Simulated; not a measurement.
# A relaxation, step by step

C$_{2}$H$_{5}$FOS, closed shell, PBE0-D4/def2-TZVP. Settings:

```yaml
hamiltonian: {xc: pbe0, dispersion: d4}
relax: {f_tol: 0.005, max_steps: 200}
```

Start, a step off a saddle point along its unstable mode:

| atom | x (Å) | y (Å) | z (Å) |
| --- | --- | --- | --- |
| H1 | -0.6790 | -1.5343 | 0.0913 |
| O2 | -0.9476 | -0.6658 | 0.1706 |
| C3 | 0.0867 | 0.1141 | -0.0268 |
| C4 | -0.2297 | 1.5609 | 0.1133 |
| S5 | 1.5928 | -0.4438 | -0.3538 |
| H6 | 0.8335 | -2.0978 | -0.2221 |
| F7 | 0.3107 | -2.6893 | -0.2316 |
| H8 | -1.0001 | 1.8429 | -0.6032 |
| H9 | 0.6579 | 2.1587 | -0.0528 |
| H10 | -0.6251 | 1.7543 | 1.1155 |

| step | energy less the last (meV) | largest force component (eV/Å) |
| --- | --- | --- |
| 1 | 1550.0 | 12.567 |
| 2 | 40.4 | 1.095 |
| 3 | 26.7 | 0.507 |
| 4 (rejected trial) | 53.2 | 1.168 |
| 5 | 3.0 | 0.137 |
| 6 | 0.9 | 0.086 |
| 7 | 0.2 | 0.090 |
| 8 | 0.0 | 0.011 |
| 9 (rejected trial) | 0.0 | 0.021 |
| 10 | 0.0 | 0.006 |
| 11 | 0.0 | 0.003 |

Step 2, positions (Å) and forces (eV/Å):

```csv
atom,x,y,z,Fx,Fy,Fz
H1,-0.686,-1.547,0.091,0.078,-0.827,-0.077
O2,-0.944,-0.618,0.172,0.041,1.095,0.110
C3,0.103,0.159,-0.002,-0.348,-0.007,-0.103
C4,-0.237,1.598,0.117,0.046,0.032,0.101
S5,1.627,-0.357,-0.343,0.057,-0.111,0.026
H6,0.911,-2.214,-0.298,0.926,0.594,-0.161
F7,0.235,-2.868,-0.195,-0.723,-0.894,0.113
H8,-1.012,1.856,-0.608,-0.037,-0.019,-0.008
H9,0.646,2.206,-0.047,-0.013,0.095,0.011
H10,-0.643,1.784,1.115,-0.027,0.041,-0.012
```

Step 7, positions (Å) and forces (eV/Å):

```
atom       x       y       z      Fx      Fy      Fz
  H1  -0.705  -1.546   0.078  -0.022   0.053   0.008
  O2  -0.950  -0.594   0.172  -0.041  -0.090   0.003
  C3   0.094   0.172  -0.013   0.085   0.035  -0.016
  C4  -0.235   1.616   0.121  -0.005   0.004   0.002
  S5   1.613  -0.373  -0.355  -0.016  -0.001   0.003
  H6   0.954  -2.263  -0.301   0.013   0.012  -0.003
  F7   0.249  -2.919  -0.183  -0.009  -0.017   0.001
  H8  -1.015   1.874  -0.600  -0.001   0.001   0.000
  H9   0.641   2.236  -0.039  -0.003   0.001   0.001
 H10  -0.646   1.797   1.118  -0.002   0.004   0.002
```

Step 10, positions (Å) and forces (eV/Å):

```csv
atom,x,y,z,Fx,Fy,Fz
H1,-0.707,-1.544,0.079,-0.001,0.001,0.000
O2,-0.950,-0.593,0.172,0.000,0.002,0.000
C3,0.096,0.172,-0.013,0.001,0.000,0.000
C4,-0.235,1.616,0.122,-0.002,0.000,0.000
S5,1.613,-0.374,-0.356,0.000,0.001,0.000
H6,0.954,-2.264,-0.301,-0.005,-0.006,0.001
F7,0.251,-2.923,-0.183,0.006,0.003,-0.001
H8,-1.015,1.873,-0.600,0.001,0.000,0.000
H9,0.641,2.238,-0.038,0.000,0.000,0.000
H10,-0.647,1.797,1.118,0.000,0.000,-0.001
```

Last step (11):

```
10
angstrom
H -0.7077 -1.5434 0.0790
O -0.9506 -0.5926 0.1724
C 0.0955 0.1727 -0.0128
C -0.2348 1.6165 0.1217
S 1.6129 -0.3742 -0.3557
H 0.9544 -2.2651 -0.3015
F 0.2521 -2.9234 -0.1835
H -1.0149 1.8738 -0.6000
H 0.6408 2.2384 -0.0377
H -0.6474 1.7974 1.1180
```

Hardware: 4 CPU threads of a Oxide Virtual Turin-like, shared host. Wall time about 25 s.
